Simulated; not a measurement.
## Nudged elastic band run: BClH4O

Input file:

```yaml
crystal:
  periodic: [false, false, false]
  atoms:
    - { symbol: B, position_ang: [-0.042607, -0.538547, 0.13794] }
    - { symbol: O, position_ang: [-0.052364, -0.830826, 1.443425] }
    - { symbol: H, position_ang: [-0.931919, -0.796283, 1.839677] }
    - { symbol: H, position_ang: [0.998354, -0.540341, -0.461627] }
    - { symbol: Cl, position_ang: [-1.544859, -0.160089, -0.720864] }
    - { symbol: H, position_ang: [-0.36999, 2.558304, 0.647574] }
    - { symbol: H, position_ang: [0.115486, 2.569083, 1.234476] }
basis:
  gaussian: { orbitals: def2-SVP }
hamiltonian:
  xc: pbe0
  dispersion: d4
neb:
  order_check: false
  images: 5
  f_tol: 0.05
  max_iterations: 60
  final_atoms:
    - { symbol: B, position_ang: [0.02589516, 0.40482163, -0.03895437] }
    - { symbol: O, position_ang: [-0.09056154, 0.29922357, 1.60293143] }
    - { symbol: H, position_ang: [-0.50733491, -0.55570863, 1.79808662] }
    - { symbol: H, position_ang: [0.79540078, -0.48603957, -0.31791809] }
    - { symbol: Cl, position_ang: [-1.70268381, 0.08468944, -0.59641675] }
    - { symbol: H, position_ang: [0.38627306, 1.54686761, -0.21309779] }
    - { symbol: H, position_ang: [-0.73488775, 0.96744694, 1.88596995] }
  initial_path:
    images:
      - { positions_ang: [[-0.042607, -0.538547, 0.13794], [-0.052364, -0.830826, 1.443425], [-0.931919, -0.796283, 1.839677], [0.998354, -0.540341, -0.461627], [-1.544859, -0.160089, -0.720864], [-0.36999, 2.558304, 0.647574], [0.115486, 2.569083, 1.234476]] }
      - { positions_ang: [[-0.03277764, -0.36355619, 0.09260531], [-0.03643649, -0.55288097, 1.54956237], [-0.92821734, -0.6130209, 1.92836862], [1.00356124, -0.37741, -0.50699206], [-1.57244558, -0.09730728, -0.78746879], [-0.29772088, 2.17142032, 0.5847639], [0.03613768, 2.09405602, 1.25976166]] }
      - { positions_ang: [[-0.02294828, -0.18856538, 0.04727062], [-0.02050898, -0.27493593, 1.65569973], [-0.92451568, -0.4297588, 2.01706025], [1.00876849, -0.214479, -0.55235713], [-1.60003215, -0.03452556, -0.85407359], [-0.22545176, 1.78453663, 0.52195379], [-0.04321063, 1.61902904, 1.28504732]] }
      - { positions_ang: [[-0.01311891, -0.01357457, 0.00193594], [-0.00458147, 0.0030091, 1.7618371], [-0.92081403, -0.2464967, 2.10575187], [1.01397573, -0.051548, -0.59772219], [-1.62761873, 0.02825616, -0.92067838], [-0.15318264, 1.39765295, 0.45914369], [-0.12255895, 1.14400206, 1.31033298]] }
      - { positions_ang: [[-0.00011422, 0.12589083, -0.01169417], [-0.03324149, 0.10174726, 1.70886854], [-0.78298766, -0.34956734, 2.00319679], [0.94111741, -0.19637852, -0.50445416], [-1.65264042, 0.04706726, -0.81259117], [0.02663593, 1.44739117, 0.2350632], [-0.32666855, 1.08515035, 1.50221197]] }
      - { positions_ang: [[0.01289047, 0.26535623, -0.02532427], [-0.06190151, 0.20048542, 1.65589999], [-0.64516129, -0.45263798, 1.9006417], [0.8682591, -0.34120904, -0.41118613], [-1.67766212, 0.06587835, -0.70450396], [0.2064545, 1.49712939, 0.0109827], [-0.53077815, 1.02629865, 1.69409096]] }
      - { positions_ang: [[0.02589516, 0.40482163, -0.03895437], [-0.09056154, 0.29922357, 1.60293143], [-0.50733491, -0.55570863, 1.79808662], [0.79540078, -0.48603957, -0.31791809], [-1.70268381, 0.08468944, -0.59641675], [0.38627306, 1.54686761, -0.21309779], [-0.73488775, 0.96744694, 1.88596995]] }
```

Command:

```bash
$ dft run input.yaml --threads 1 --pin off --max-ram 2048MiB --backend cpu --events-out ev --progress --plain --runs-dir out
```

Output, in part (warnings, iteration lines, the closing report on the highest movable image, with atoms numbered from 0):

```
NEB end point (image 0): max|allowed force component| = 2.687e-2 eV/Å (the criterion of neb.relax_end_points is 1.000e-2)
NEB end point (image 6): max|allowed force component| = 1.101e-2 eV/Å (the criterion of neb.relax_end_points is 1.000e-2)
NEB iter   1: max|band force component| = 4.573e0 eV/Å  barrier→ = 3.2951 eV  barrier← = 2.6212 eV  Δτ_max = 0.2000 Å  (168 SCF iters)
NEB iter   2: max|band force component| = 3.061e0 eV/Å  barrier→ = 2.0114 eV  barrier← = 1.3374 eV  Δτ_max = 0.2000 Å  (150 SCF iters)
NEB iter   3: max|band force component| = 4.443e0 eV/Å  barrier→ = 1.8922 eV  barrier← = 1.2182 eV  Δτ_max = 0.0992 Å  (143 SCF iters)
NEB iter   4: max|band force component| = 1.419e0 eV/Å  barrier→ = 1.5043 eV  barrier← = 0.8303 eV  Δτ_max = 0.1393 Å  (140 SCF iters)
NEB iter   5: max|band force component| = 6.936e-1 eV/Å  barrier→ = 1.4526 eV  barrier← = 0.7786 eV  Δτ_max = 0.1133 Å  (144 SCF iters)
NEB iter   6: max|band force component| = 1.483e0 eV/Å  barrier→ = 1.3634 eV  barrier← = 0.6894 eV  CI = image 3  Δτ_max = 0.2000 Å  (138 SCF iters)
NEB iter   7: max|band force component| = 5.231e-1 eV/Å  barrier→ = 1.7364 eV  barrier← = 1.0624 eV  CI = image 3  Δτ_max = 0.0393 Å  (147 SCF iters)
NEB iter   8: max|band force component| = 3.064e-1 eV/Å  barrier→ = 1.7167 eV  barrier← = 1.0427 eV  CI = image 3  Δτ_max = 0.0432 Å  (146 SCF iters)
NEB iter   9: max|band force component| = 1.549e-1 eV/Å  barrier→ = 1.7156 eV  barrier← = 1.0416 eV  CI = image 3  Δτ_max = 0.0085 Å  (132 SCF iters)
NEB iter  10: max|band force component| = 9.829e-2 eV/Å  barrier→ = 1.7141 eV  barrier← = 1.0401 eV  CI = image 3  Δτ_max = 0.0132 Å  (118 SCF iters)
NEB iter  11: max|band force component| = 4.016e-2 eV/Å  barrier→ = 1.7134 eV  barrier← = 1.0394 eV  CI = image 3  Δτ_max = 0.0000 Å  (241 SCF iters)
Total energy: -15297.77747822 eV, -562.1829531186 hartree
Atom 0 at    -0.062030     0.235896     0.129440 Å, force     0.016266     0.020075     0.007635 eV/Å
Atom 1 at    -0.062189    -0.125369     1.629422 Å, force    -0.015552    -0.010028     0.003038 eV/Å
Atom 2 at    -0.972886    -0.330076     1.885366 Å, force     0.007784    -0.009743     0.008542 eV/Å
Atom 3 at     0.961432    -0.051471    -0.431984 Å, force     0.001050    -0.002456    -0.000088 eV/Å
Atom 4 at    -1.620869    -0.138447    -0.684067 Å, force    -0.010661     0.000649    -0.006289 eV/Å
Atom 5 at    -0.014483     1.582044     0.343617 Å, force    -0.003156    -0.025162     0.015531 eV/Å
Atom 6 at    -0.056874     1.088725     1.248808 Å, force     0.004268     0.026666    -0.028369 eV/Å
Dipole moment:    -0.102166     0.199758     0.407248 e Å
```

The run converged. Neighbouring images differ by up to 1.3 eV, so the band resolves the path poorly. A vibrational analysis at the climbing image gives one clearly imaginary mode, 1369i cm⁻¹: a first-order saddle point. The orbitals stay closed-shell, which can raise the energy where a bond breaks towards radicals; this wasn't checked here.

Final band (atoms are numbered from 1 in the order of the input):

| image | path coordinate (Å) | energy (eV) | H6–H7 (Å) | B1–H6 (Å) | O2–H7 (Å) |
| --- | --- | --- | --- | --- | --- |
| 0 | 0.00 | 0.00 | 0.76 | 3.16 | 3.41 |
| 1 | 0.78 | 0.03 | 0.76 | 2.72 | 2.66 |
| 2 | 1.57 | 0.39 | 0.76 | 2.05 | 2.03 |
| 3 | 2.35 | 1.71 | 1.03 | 1.36 | 1.27 |
| 4 | 2.96 | 0.90 | 1.73 | 1.23 | 0.97 |
| 5 | 3.58 | 0.69 | 2.28 | 1.21 | 0.97 |
| 6 | 4.20 | 0.67 | 2.45 | 1.21 | 0.97 |

Time of the run: 97 s on 1 thread of AMD EPYC 7R43 64-Core Processor (Zen 3), on a shared host, peak memory 0.14 GiB.
